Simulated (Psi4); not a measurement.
# C3H7 (methylethyl) at UCAM-B3LYP/6-311+G(d,p)

Aim: the vertical electron affinity of C3H7 (methylethyl) at UCAM-B3LYP/6-311+G**, from 2 runs. 

The calculation is run with Psi4 1.11.

1 further run of the same task is left out (set aside as unsound or not needed).

### Step 1. Starting point

The species is C3H7 (10 atoms), meant as a doublet with charge 0. SMILES: `C[CH]C`. Geometry: relaxed at PBE0-D4/def2-TZVP.

Bond lengths: C1–C2 1.481 Å, C2–C3 1.481 Å, C1–H4 1.096 Å, C1–H5 1.092 Å, C1–H6 1.102 Å, C2–H7 1.084 Å, C3–H8 1.096 Å, C3–H9 1.092 Å, C3–H10 1.102 Å. Some angles: C1–C2–C3 120.7°, C1–C2–H7 119.0°, C3–C2–H7 119.0°, C2–C1–H4 111.4°, C2–C1–H5 112.2°, C2–C1–H6 111.9°, C2–C3–H8 111.4°, C2–C3–H9 112.2°, C2–C3–H10 111.9°, H4–C1–H5 108.1°.

### Step 2. Energy and forces at UCAM-B3LYP/6-311+G(d,p)

File c3h7.inp:

```
memory 1600 MB

molecule molecule1 {
  0 2
  C
  C 1 1.480903
  C 2 1.480946 1 120.69243
  H 1 1.096392 2 111.4187 3 -47.93487
  H 1 1.091673 4 108.11374 2 123.67582
  H 1 1.101967 5 107.01887 4 -113.72386
  H 2 1.084159 1 119.00379 5 23.88601
  H 3 1.09645 2 111.42036 7 -145.24352
  H 3 1.091566 8 108.11541 2 -123.69202
  H 3 1.102037 9 107.01361 8 113.71074
  symmetry c1
  no_reorient
  no_com
}

set globals {
  basis 6-311+G**
  reference uks
  puream true
  e_convergence 1e-09
  d_convergence 1e-08
  scf_type pk
  dft_radial_points 99
  dft_spherical_points 590
  maxiter 200
}

result, w = gradient("cam-b3lyp", return_wfn=True)
print_variables()
```

Started as:

```sh
psi4 c3h7.inp c3h7.out -n 1
```

c3h7.out:

```text
[...]
  Running in c1 symmetry.
[...]
  Nuclear repulsion =   75.722083616104257
[...]
  Multiplicity = 2
[...]
  Nalpha       = 13
  Nbeta        = 12
[...]
    Number of basis functions: 108
[...]
   @UKS iter   1:  -118.09684951368000   -3.58128e-01   7.43906e-03 DIIS/ADIIS
[...]
   @UKS iter  12:  -118.43261160544122   -5.52802e-12   6.08788e-09 DIIS
[...]
   @S^2 Observed:                7.544216194E-01
[...]
  @UKS Final Energy:  -118.43261160544122
   => Energetics <=
    Nuclear Repulsion Energy =             75.7220836161042570
    One-Electron Energy =                -307.4482236305339597
    Two-Electron Energy =                 126.7491754143723171
    DFT Exchange-Correlation Energy =     -13.4556470053838471
    Empirical Dispersion Energy =           0.0000000000000000
    VV10 Nonlocal Energy =                  0.0000000000000000
    Total Energy =                       -118.4326116054412239
[...]
 Multipole Moments:
 ------------------------------------------------------------------------------------
     Multipole            Electronic (a.u.)      Nuclear  (a.u.)        Total (a.u.)
 ------------------------------------------------------------------------------------
 L = 1.  Multiply by 2.5417464519 to convert [e a0] to [Debye]
 Dipole X            :          0.1212845           -0.1977489           -0.0764644
 Dipole Y            :          0.7518269           -0.8047478           -0.0529209
 Dipole Z            :          0.4279761           -0.4580966           -0.0301205
 Magnitude           :                                                    0.0977480
[...]
  -Total Gradient:
     Atom            X                  Y                   Z
    ------   -----------------  -----------------  -----------------
       1       -0.000116855863     0.000024338519     0.003498955935
       2        0.000539410328    -0.002887289071    -0.001686500191
       3       -0.000082776868     0.003077495039    -0.001665477964
       4        0.000054540968    -0.000220539592     0.000029619288
       5        0.000003968479     0.000203482777     0.000014401011
       6       -0.000112410041    -0.000094539009    -0.000148127243
       7       -0.000200669187     0.000122639580     0.000073656908
       8        0.000070467193    -0.000116632873    -0.000217973101
       9       -0.000014972342     0.000091759383     0.000106796527
      10       -0.000141087205    -0.000200632017    -0.000005305321
[...]
```

Run time: 65 s. Hardware: 1 thread of Intel Xeon Platinum 8488C (Sapphire Rapids), shared host; peak memory 0.74 GiB.

### Step 3. The singlet anion, same level

File c3h7.dat:

```
memory 1600 MB

molecule {
  -1 1
  C
  C 1 1.480903
  C 2 1.480946 1 120.69243
  H 1 1.096392 2 111.4187 3 -47.93487
  H 1 1.091673 4 108.11374 2 123.67582
  H 1 1.101967 5 107.01887 4 -113.72386
  H 2 1.084159 1 119.00379 5 23.88601
  H 3 1.09645 2 111.42036 7 -145.24352
  H 3 1.091566 8 108.11541 2 -123.69202
  H 3 1.102037 9 107.01361 8 113.71074
  symmetry c1
  no_reorient
  no_com
}

set {
  basis                6-311+G**
  puream               true
  e_convergence        1e-09
  d_convergence        1e-08
  scf_type             pk
  dft_radial_points    99
  dft_spherical_points 590
}

e_tot = gradient('cam-b3lyp')
```

Started as:

```sh
psi4 -n 1 c3h7.dat c3h7.out
```

c3h7.out:

```text
[...]
  Running in c1 symmetry.
[...]
  Nuclear repulsion =   75.722083616104257
[...]
  Multiplicity = 1
[...]
  Nalpha       = 13
  Nbeta        = 13
[...]
    Number of basis functions: 108
[...]
   @RKS iter   1:  -117.74756523625248   -8.84350e-03   1.00616e-02 DIIS/ADIIS
[...]
   @RKS iter  16:  -118.40170075388288   -1.06297e-11   2.74796e-09 DIIS
[...]
    Orbital Energies [Eh]
    ---------------------
    Doubly Occupied:
       1A    -10.027301     2A    -10.027288     3A     -9.950947
       4A     -0.627065     5A     -0.557722     6A     -0.402706
       7A     -0.304158     8A     -0.277601     9A     -0.260374
      10A     -0.240541    11A     -0.197347    12A     -0.179309
      13A      0.050390
[...]
  @RKS Final Energy:  -118.40170075388288
   => Energetics <=
    Nuclear Repulsion Energy =             75.7220836161042570
    One-Electron Energy =                -313.0339980946772585
    Two-Electron Energy =                 132.4856993109936525
    DFT Exchange-Correlation Energy =     -13.5754855863035289
    Empirical Dispersion Energy =           0.0000000000000000
    VV10 Nonlocal Energy =                  0.0000000000000000
    Total Energy =                       -118.4017007538828636
[...]
 Multipole Moments:
 ------------------------------------------------------------------------------------
     Multipole            Electronic (a.u.)      Nuclear  (a.u.)        Total (a.u.)
 ------------------------------------------------------------------------------------
 L = 1.  Multiply by 2.5417464519 to convert [e a0] to [Debye]
 Dipole X            :          0.0730540           -0.1977489           -0.1246949
 Dipole Y            :          0.3149504           -0.8047478           -0.4897973
 Dipole Z            :          0.1792007           -0.4580966           -0.2788959
 Magnitude           :                                                    0.5772635
[...]
  -Total Gradient:
     Atom            X                  Y                   Z
    ------   -----------------  -----------------  -----------------
       1        0.005583282783     0.003260196561    -0.014266693081
       2       -0.022301022141    -0.020886228382    -0.011935515430
       3        0.005614694710    -0.010554916537     0.010184242397
       4       -0.004882785317     0.003294706970     0.006388272822
       5       -0.000629568498    -0.002424752147     0.001747258113
       6        0.009698761927     0.005401084648     0.014695488727
       7        0.002757881663    -0.000850219374    -0.000480602414
       8       -0.004867326374     0.007146545044    -0.000439894273
       9       -0.000648038144     0.000241884230    -0.003036743677
      10        0.009673633738     0.015371790358    -0.002855762313
[...]
```

It took 54 s on 1 thread of Intel Xeon Platinum 8488C (Sapphire Rapids), shared host; peak memory 0.74 GiB.

### Step 4. Results

Level: UCAM-B3LYP/6-311+G**.

| quantity | value |
| --- | --- |
| doublet C3H7: total energy | -118.43261 Eh |
| doublet C3H7: dipole moment | 0.25 D |
| doublet C3H7: HOMO energy (highest over α and β) | -6.68 eV |
| doublet C3H7: LUMO energy (lowest over α and β) | 0.14 eV |
| doublet C3H7: ⟨S²⟩ | 0.754 |
| doublet C3H7: largest force on an atom | 0.180 eV/Å |
| singlet anion: total energy | -118.40170 Eh |
| singlet anion: HOMO energy | 1.37 eV |
| singlet anion: LUMO energy | 4.82 eV |
| singlet anion: HOMO–LUMO gap (to an unbound level, set by the basis) | 3.44 eV |
| singlet anion: largest force on an atom | 1.687 eV/Å |
| vertical electron affinity (to the singlet anion) | -0.841 eV |

In words: The anion lies 0.84 eV (19.4 kcal/mol) above the neutral: the electron isn't bound at this level, and such a value depends on the basis. The HOMO (singlet anion) lies at positive energy, 1.37 eV; only total energies tell whether the electron is bound.
